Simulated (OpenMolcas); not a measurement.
**A workflow on C4H4O2 (diketene)**

Aim: a single-point energy (HF/ANO-R1), then a single-point energy (CASSCF(2,2)/ANO-R1), then a single-point energy (CASPT2(2,2)/ANO-R1) of C4H4O2 (diketene). 

The results are computed with OpenMolcas 26.06.

## 1. The molecule

The species is C4H4O2 (10 atoms), meant as a singlet with charge 0. As SMILES, `C=C1CC(=O)O1`. The shape is that of a GFN2-xTB optimisation.

Bond lengths: C1–C2 1.313 Å, C2–C3 1.506 Å, C3–C4 1.521 Å, C4–O5 1.185 Å, C2–O6 1.403 Å, C4–O6 1.371 Å, C1–H7 1.074 Å, C1–H8 1.074 Å, C3–H9 1.088 Å, C3–H10 1.088 Å. Some angles: C1–C2–C3 138.9°, C1–C2–O6 128.2°, C3–C2–O6 92.9°, C2–C3–C4 82.0°, C3–C4–O5 137.3°, C3–C4–O6 93.6°, O5–C4–O6 129.1°, C2–O6–C4 91.5°, C2–C1–H7 120.4°, C2–C1–H8 121.3°.

## 2. The energy at HF/ANO-R1 (sfX2C, RICD fitting) (run 1)

Input file step1.input:

```
>>> EXPORT MOLCAS_PRINT=2
&GATEWAY
COORD
10
bohr
C     -0.79153068    -3.20512669     0.62761584
C     -0.50321517    -0.80753666     0.05933740
C      1.52087048     1.19088651     0.15834015
C     -0.58008923     2.80590314    -0.95414162
O     -0.84852482     4.92661049    -1.61907955
O     -2.28906305     0.85982539    -0.97082790
H      0.74904964    -4.26785197     1.41243800
H     -2.55944506    -4.15581010     0.32505179
H      2.15768929     1.75066118     2.03088867
H      3.14425861     0.90245761    -1.06960388
BASIS=ANO-R1
GROUP=NoSym
RICD
&SEWARD
&SCF
PRORBITALS=0
```

Started as:

```console
$ export MOLCAS_MEM=1860
$ pymolcas step1.input > step1.log
```

What it wrote:

```text
--- Start Module: gateway ---
[...]
--- Stop Module: gateway /rc=_RC_ALL_IS_WELL_ ---
--- Start Module: seward ---
[...]
      Basis functions          104
--- Stop Module: seward /rc=_RC_ALL_IS_WELL_ ---
[...]
--- Start Module: scf ---
[...]
       Convergence after  12 Iterations
[...]
::    Total SCF energy                               -303.7473132292
[...]
      Total spin, S                                     0.0000000000
[...]
      Total electronic charge=   44.000000
      Total            charge=   -0.000000
[...]
      Dipole Moment (debye):
      Origin of the operator (angstrom)=   -0.3207    0.5451   -0.2520
                   X=  2.5048E+00               Y= -2.8434E+00               Z=  1.5794E+00           Total=  4.1053E+00
      Quadrupole Moment (debye*angstrom):
[...]
--- Stop Module: scf /rc=_RC_ALL_IS_WELL_ ---
[...]
```

Wall time 6 s (1 thread of Arm Neoverse V2, shared host); peak memory 0.081 GiB.

## 3. A single-point energy at CASSCF(2,2)/ANO-R1 (sfX2C, RICD fitting) (run 2)

Input file step2.input:

```
&GATEWAY
 Coord
 10
 bohr
 C     -0.79153068    -3.20512669     0.62761584
 C     -0.50321517    -0.80753666     0.05933740
 C      1.52087048     1.19088651     0.15834015
 C     -0.58008923     2.80590314    -0.95414162
 O     -0.84852482     4.92661049    -1.61907955
 O     -2.28906305     0.85982539    -0.97082790
 H      0.74904964    -4.26785197     1.41243800
 H     -2.55944506    -4.15581010     0.32505179
 H      2.15768929     1.75066118     2.03088867
 H      3.14425861     0.90245761    -1.06960388
 Basis = ANO-R1
 Group = NoSym
 RICD

&SEWARD

&RASSCF
 FileOrb = $CurrDir/step1.ScfOrb
 Spin = 1
 Nactel = 2 0 0
 Inactive = 21
 Ras2 = 2
 OrbListing = Nothing
```

Started as:

```console
$ export MOLCAS_MEM=1860
$ pymolcas step2.input > step2.log
```

What it wrote:

```text
--- Start Module: gateway ---
[...]
--- Stop Module: gateway /rc=_RC_ALL_IS_WELL_ ---
--- Start Module: seward ---
[...]
      Basis functions          104
--- Stop Module: seward /rc=_RC_ALL_IS_WELL_ ---
[...]
--- Start Module: rasscf ---
[...]
      Number of active orbitals                  2
[...]
      Spin quantum number                      0.0
[...]
      Active orbitals                            2
[...]
      Number of CSFs                             3
[...]
      Number of root(s) required                 1
[...]
      Convergence after 38 iterations
[...]
      printout of CI-coefficients larger than  0.05 for root  1
      energy=    -303.773611
      conf/sym  11     Coeff  Weight
             1  20   0.98062 0.96162
             3  02  -0.19590 0.03838
      Natural orbitals and occupation numbers for root  1
      sym 1:   1.923249   0.076751
      ************************************************************************************************************************
      *                                                    Final results                                                     *
[...]
::    RASSCF root number  1 Total energy:   -303.77361136
[...]
      Total electronic charge=   44.000000
      Total            charge=   -0.000000
[...]
      Dipole Moment (debye):
      Origin of the operator (angstrom)=   -0.3207    0.5451   -0.2520
                   X=  2.4710E+00               Y= -3.0811E+00               Z=  1.6340E+00           Total=  4.2742E+00
      Quadrupole Moment (debye*angstrom):
[...]
--- Stop Module: rasscf /rc=_RC_ALL_IS_WELL_ ---
[...]
```

Wall time 13 s (1 thread of Arm Neoverse V2, shared host); peak memory 0.084 GiB.

## 4. The energy at CASPT2(2,2)/ANO-R1 (sfX2C, RICD fitting, ipea shift 0.25 Eh, pt2 variant SS) (run 3)

Input file step3.input:

```
* C4H4O2 CASPT2

&GATEWAY
  Coord
  10
  bohr
  C     -0.79153068    -3.20512669     0.62761584
  C     -0.50321517    -0.80753666     0.05933740
  C      1.52087048     1.19088651     0.15834015
  C     -0.58008923     2.80590314    -0.95414162
  O     -0.84852482     4.92661049    -1.61907955
  O     -2.28906305     0.85982539    -0.97082790
  H      0.74904964    -4.26785197     1.41243800
  H     -2.55944506    -4.15581010     0.32505179
  H      2.15768929     1.75066118     2.03088867
  H      3.14425861     0.90245761    -1.06960388
  Basis=ANO-R1
  Group=NoSym
  RICD

&SEWARD

&RASSCF
  FileOrb=$CurrDir/step2.RasOrb
  Spin=1
  Nactel=2 0 0
  Inactive=21
  Ras2=2
  OrbListing=Nothing

&CASPT2
  Imaginary=0.2
```

Started as:

```console
$ export MOLCAS_MEM=1860
$ pymolcas step3.input > step3.log
```

What it wrote:

```text
--- Start Module: gateway ---
[...]
--- Stop Module: gateway /rc=_RC_ALL_IS_WELL_ ---
[...]
      Basis functions          104
[...]
--- Start Module: rasscf ---
[...]
      Number of active orbitals                  2
[...]
      Spin quantum number                      0.0
[...]
      Active orbitals                            2
[...]
      Number of CSFs                             3
[...]
      Number of root(s) required                 1
[...]
      Convergence after  4 iterations
[...]
      printout of CI-coefficients larger than  0.05 for root  1
      energy=    -303.773611
      conf/sym  11     Coeff  Weight
             1  20   0.98062 0.96162
             3  02  -0.19590 0.03838
      Natural orbitals and occupation numbers for root  1
      sym 1:   1.923250   0.076750
      ************************************************************************************************************************
      *                                                    Final results                                                     *
[...]
::    RASSCF root number  1 Total energy:   -303.77361136
[...]
      Total electronic charge=   44.000000
      Total            charge=   -0.000000
[...]
      Dipole Moment (debye):
      Origin of the operator (angstrom)=   -0.3207    0.5451   -0.2520
                   X=  2.4710E+00               Y= -3.0810E+00               Z=  1.6340E+00           Total=  4.2742E+00
      Quadrupole Moment (debye*angstrom):
[...]
--- Stop Module: rasscf /rc=_RC_ALL_IS_WELL_ ---
[...]
--- Start Module: caspt2 ---
[...]
      E2 (Variational):          -0.8781042614
      Total energy:            -304.6517156246
[...]
      Reference weight:           0.78681
[...]
::    CASPT2 Root  1     Total energy:   -304.65171562
[...]
--- Stop Module: caspt2 /rc=_RC_ALL_IS_WELL_ ---
[...]
```

Run time: 7.2 s. Hardware: 1 thread of Arm Neoverse V2, shared host; peak memory 0.085 GiB.

## 5. Results

| quantity | value |
| --- | --- |
| run 1, HF/ANO-R1: total energy | -303.74731 Eh |
| run 1, HF/ANO-R1: dipole moment | 4.11 D |
| run 1, HF/ANO-R1: HOMO energy | -10.22 eV |
| run 1, HF/ANO-R1: LUMO energy | 2.90 eV |
| run 1, HF/ANO-R1: HOMO–LUMO gap | 13.12 eV |
| run 2, CASSCF(2,2)/ANO-R1: total energy | -303.77361 Eh |
| run 2, CASSCF(2,2)/ANO-R1: dipole moment (CASSCF density) | 4.27 D |
| run 3, CASPT2(2,2)/ANO-R1: total energy | -304.65172 Eh |
| run 3, CASPT2(2,2)/ANO-R1: dipole moment (CASSCF density) | 4.27 D |

In words: Mulliken charges (run 1, HF/ANO-R1) run from -0.36 on O5 to +0.46 on C4; they depend strongly on the basis.
